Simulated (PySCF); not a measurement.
# Does the structure fit the spectrum?

A compound C$_{5}$H$_{6}$O gives the data below (simulated from a calculation) and was assigned the structure `Cc1ccoc1`.

13C{1H} NMR (computed): δ 154.9 (C), 144.8 (CH), 115.9 (CH), 112.1 (CH), 15.2 (CH3).

1H NMR (400 MHz, computed): δ 7.28 (d, J = 2.3 Hz, 1H), 6.37 (dd, J = 3.5, 2.3 Hz, 1H), 6.13 (dq, J = 3.5, 1.3 Hz, 1H), 2.30 (d, J = 1.3 Hz, 3H).

Theoretical values (PySCF 2.14): B3LYP/pcJ-1 coupling constants (without the spin–dipole term), PBE0-D3(BJ)/def2-SVP structure, PBE0/pcSseg-1 with gauge-including orbitals. No solvent model, no relativistic terms, rapidly exchanging positions averaged, a single conformation.

Chemical shifts δ = σref − σ; 1H (σ = 31.27 ppm) and 13C (σ = 184.41 ppm) against TMS, all at this level.

**Question.** Compare with the shifts computed for the proposed structure, pairing carbons in order of shift.

**Answer.** Atom-mapped SMILES (the numbers label the heavy atoms): `[CH3:1][c:2]1[cH:3][cH:4][o:5][cH:6]1`. Hydrogens are named by the atom that carries them.

| atom | computed for proposal | given list | difference |
| --- | --- | --- | --- |
| C4 | 146.8 | 154.9 | -8.1 |
| C6 | 143.0 | 144.8 | -1.8 |
| C2 | 125.6 | 115.9 | +9.7 |
| C3 | 117.5 | 112.1 | +5.4 |
| C1 | 11.7 | 15.2 | -3.5 |

The rms difference is 6.4 ppm and the largest +9.7 ppm at C2 (substituted aromatic carbon). The carbon types in order of shift don't match either: CH, CH, C, CH, CH3 for the proposal against C, CH, CH, CH, CH3 in the data. The proposal doesn't fit.

**Question.** Which isomer fits?

**Answer.** `Cc1ccco1`.

Carbon types of the structure: 1 × C, 3 × CH, 1 × CH3, which accounts for all hydrogens. δC 154.9: substituted aromatic carbon next to the ring oxygen. δC 144.8: aromatic CH next to the ring oxygen. δC 115.9, 112.1: aromatic CH. δH 7.28: hydrogen on an aromatic CH next to the ring oxygen; it sits in the deshielding region of the aromatic ring current. The protons at 6.13 and 6.37 share a coupling of 3.5 Hz (vicinal, an ortho-type coupling).

Other isomers checked: C1=COC=CC1 (rms 7.1 ppm); C#C/C=C/OC (rms 37.5 ppm).

This is the structure that produced the data.

Splittings below 1 Hz are ignored in the labels, and close J values are merged. Unscaled 3J(H,H) at this level run about 10 % above measured values. Shifts are as computed. Against solution values, carbons near 30 ppm lie about +2 ppm off and those near 130 ppm about +5 ppm. Of 1211 compounds with measured shifts, 218 miss one by over three times the rms of a fit or turn the order of signals round; such compounds aren't used in these exercises.

Wall-clock times with 12 atoms in the input: PBE0/pcSseg-1 NMR shielding (4 runs), 10 to 21 s each; B3LYP/pcJ-1 indirect spin-spin coupling, 23 s. They ran on one thread of Arm Neoverse V1 (where recorded). Each time covers all that its run computed. Some hosts were shared with other jobs, which can slow a run.
